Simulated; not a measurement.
System: 1T (CdI2-type) SnS2. Method: r²SCAN (PAW).

Numerical settings: plane-wave cutoff 600 eV, 12×12×6 k mesh (along the axes of the cell as run), Fermi–Dirac smearing 0.01 eV, scalar-relativistic PAW data made under PBE.

Starting structure:

```
CELL_PARAMETERS angstrom
      3.65000     0.00000     0.00000
     -1.82500     3.16099     0.00000
      0.00000     0.00000     5.90000
ATOMIC_POSITIONS crystal
  Sn 0.00000 0.00000 0.00000
  S  0.33333 0.66667 0.25000
  S  0.66667 0.33333 0.75000
```

Into what structure does the relaxation of cell and atoms lead at this level, with the symmetry of the start kept?

The volume increases by 7.7 %; final space group P-3m1.
```
CELL_PARAMETERS angstrom
      3.67337     0.00000     0.00000
     -1.83668     3.18123     0.00000
      0.00000     0.00000     6.27417
ATOMIC_POSITIONS crystal
  Sn 0.00000 0.00000 0.00000
  S  0.33333 0.66667 0.23301
  S  0.66667 0.33333 0.76699
```

Note: the cell comes from a level without a dispersion term, which matters for the spacing of layers, chains or molecules; the cell has widely spaced layers and the level no dispersion term, so their spacing and the moduli can rest on weak binding.
